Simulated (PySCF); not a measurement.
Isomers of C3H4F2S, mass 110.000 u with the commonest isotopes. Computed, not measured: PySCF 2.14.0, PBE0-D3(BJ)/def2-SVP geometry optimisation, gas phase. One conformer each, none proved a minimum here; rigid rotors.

Question: Order these by rotational constant B, smallest first.
A. `F[C@@H]1C[C@H](F)S1`
B. `[F:1][CH2:2][C:3](=[S:4])[CH2:5][F:6]` with F1–C2–C3–S4 -140°, C2–C3–C5–F6 40°
C. `[F:1][C:2]1([F:3])[CH2:4][S:5][CH2:6]1` with F1–C2–C4–S5 -130°, C2–C4–S5–C6 8°, C4–S5–C6–C2 -8°, F1–C2–C6–S5 130°
D. `[CH2:1]=[C:2]([F:3])[S:4][CH2:5][F:6]` with C1–C2–S4–C5 -25°, C2–S4–C5–F6 76°
E. `[CH3:1][C:2](=[S:3])[CH:4]([F:5])[F:6]` with C1–C2–C4–F5 -58°

Answer: E (1901 MHz), D (1957 MHz), B (2131 MHz), C (2182 MHz), A (2301 MHz).

Question: Order these by out-of-plane moment Σ m c² = (Ia + Ib − Ic)/2, largest first.
A. `[F:1][CH2:2][C:3](=[S:4])[CH2:5][F:6]` with F1–C2–C3–S4 -140°, C2–C3–C5–F6 40°
B. `[CH2:1]=[C:2]([F:3])[S:4][CH2:5][F:6]` with C1–C2–S4–C5 -25°, C2–S4–C5–F6 76°
C. `F[C@@H]1C[C@H](F)S1`
D. `[CH3:1][C:2](=[S:3])[CH:4]([F:5])[F:6]` with C1–C2–C4–F5 -58°
E. `[F:1][C:2]1([F:3])[CH2:4][S:5][CH2:6]1` with F1–C2–C4–S5 -130°, C2–C4–S5–C6 8°, C4–S5–C6–C2 -8°, F1–C2–C6–S5 130°

Answer: D (46.72 u·Å²), E (44.99 u·Å²), C (25.94 u·Å²), A (14.59 u·Å²), B (8.85 u·Å²).

Question: Order these by radius of gyration √(Σ m r²/M), largest first.
A. `[CH3:1][C:2](=[S:3])[CH:4]([F:5])[F:6]` with C1–C2–C4–F5 -58°
B. `[F:1][CH2:2][C:3](=[S:4])[CH2:5][F:6]` with F1–C2–C3–S4 -140°, C2–C3–C5–F6 40°
C. `[CH2:1]=[C:2]([F:3])[S:4][CH2:5][F:6]` with C1–C2–S4–C5 -25°, C2–S4–C5–F6 76°
D. `[F:1][C:2]1([F:3])[CH2:4][S:5][CH2:6]1` with F1–C2–C4–S5 -130°, C2–C4–S5–C6 8°, C4–S5–C6–C2 -8°, F1–C2–C6–S5 130°
E. `F[C@@H]1C[C@H](F)S1`

Answer: B (1.790 Å), C (1.768 Å), A (1.739 Å), E (1.647 Å), D (1.594 Å).

| SMILES | point group | Ia (u·Å²) | Ib (u·Å²) | Ic (u·Å²) | κ | μa (D) | μb (D) | μc (D) |
| --- | --- | --- | --- | --- | --- | --- | --- | --- |
| C=C(F)SCF | C1 | 94.28 | 258.26 | 334.85 | -0.77 | 1.06 | 0.13 | 1.44 |
| CC(=S)C(F)F | Cs | 113.36 | 265.91 | 285.84 | -0.90 | 0.09 | 0.81 | 0.00 |
| F[C@@H]1C[C@H](F)S1 | Cs | 104.65 | 219.67 | 272.44 | -0.70 | 0.00 | 1.08 | 2.56 |
| FC1(F)CSC1 | Cs | 92.99 | 231.56 | 234.58 | -0.98 | 0.32 | 0.42 | 0.01 |
| FCC(=S)CF | C2 | 129.87 | 237.19 | 337.87 | -0.47 | 0.42 | 0.00 | 0.00 |

Run times: 5 timed runs behind this (PBE0-D3(BJ)/def2-SVP geometry optimisation; inputs of 10 atoms) needed 16 to 39 s of wall time each (median 27 s), on one thread (processor not recorded).
